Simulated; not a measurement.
Candidate structures and what became of them. [hydrogen isocyanide]+. Multiplicity 2 throughout.

Atoms are numbered as in this geometry, which each start damages in one way:

```xyz
3

C      1.0888     0.1869     0.0000
N     -0.0527    -0.0090     0.0000
H     -1.0362    -0.1779     0.0000
```
Charge +1, spin multiplicity 2.

The numbers are results of frozen-core MP2/6-31G, unrestricted, not measurements.

```csv
,start,first stationary point,final structure,point group,ΔE (kcal/mol)
A,"every atom displaced at random, sigma 0.10 A",minimum,same bonds,C∞v,0.0
B,all coordinates scaled by 1.25,minimum,same bonds,C∞v,0.0
C,positions of C1 and N2 exchanged,minimum,"lost N–H; formed C–H (bonds: 1 C–H, 1 C–N)",C∞v,35.1
D,bond C1-N2 stretched by 1.4 A,minimum,same bonds,C∞v,0.0
E,"every atom displaced at random, sigma 0.40 A",minimum,same bonds,C∞v,0.0
F,all coordinates scaled by 0.88,minimum,same bonds,C∞v,0.0
G,"every atom displaced at random, sigma 0.20 A",minimum,same bonds,C∞v,0.0
H,bond N2-H3 stretched by 1.4 A,minimum,same bonds,C∞v,0.0
```

ΔE is the electronic energy of the final structure above the lowest one found. Bonds are judged by distance (1.2 times the sum of covalent radii, 1.32 for bridging hydrogen, 1.5 where pieces are held stiffly; atoms across a flat four-ring of two O, N, S or halogen bridges, and doubly bridged s-block atoms, are not joined). An optimiser finds the nearest stationary point, so a lower structure may exist.
A, B, D, E, F, G, H: <S²> of the reference determinant is 1.10 against 0.75 for a pure state, so the energy is that of a mixture of spin states.
C: <S²> of the reference determinant is 1.13 against 0.75 for a pure state, so the energy is that of a mixture of spin states. Its short C–N bond points to the excited ²Σ⁺ state of HCN⁺ rather than the ²Π ground state, which has a longer bond, so its ΔE should not be read as the gap between the two isomers' ground states.
